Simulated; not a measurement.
Breaking the Be1–H2 bond in BeH (multiplicity 2 held). Energies count from the point at 1.347 Å.


U- levels take the lowest unrestricted solution at each point, which mixes spins at long bonds. Active spaces are followed from rest. Full CI gives the lowest state of the spin. Curves can end on different states.

Cores are frozen in the correlated methods.

The values were computed with an electronic-structure code (Gaussian orbitals). Values without a source in brackets are computed.

Energies in kcal/mol.

```tsv
R (Å)	U-SCS-MP2/cc-pVDZ	U-CCSD(T)/cc-pVDZ	FIC-NEVPT4(SD) on CASSCF(3,5)/cc-pVDZ	FIC-MRCISD+Q on CASSCF(3,5)/cc-pVDZ	FCI/cc-pVDZ
1.078	19.2	19.5	19.3	19.4	19.5
1.213	4.0	4.2	4.1	4.1	4.2
1.347	0.0	0.0	0.0	0.0	0.0
1.482	2.4	2.0	2.0	1.9	2.0
1.617	8.3	7.4	7.5	7.3	7.3
1.819	20.4	18.1	18.5	18.2	17.9
2.021	33.9	28.6	28.3	28.1	28.5
2.358	48.4	40.7	41.0	40.1	40.7
2.695	52.7	44.8	43.6	44.4	44.9
3.099	53.3	45.5	44.2	45.1	45.6
3.638	52.7	45.4	44.0	44.9	45.5
4.312	52.3	45.3	43.9	44.8	45.4
5.390	52.2	45.3	43.9	44.8	45.4
```

Doubts at one or more of the structures used: a spin-contaminated determinant (U-SCS-MP2/cc-pVDZ, U-CCSD(T)/cc-pVDZ); T1 above 0.05 (U-CCSD(T)/cc-pVDZ).

The program is a quantum-chemistry and plane-wave code.
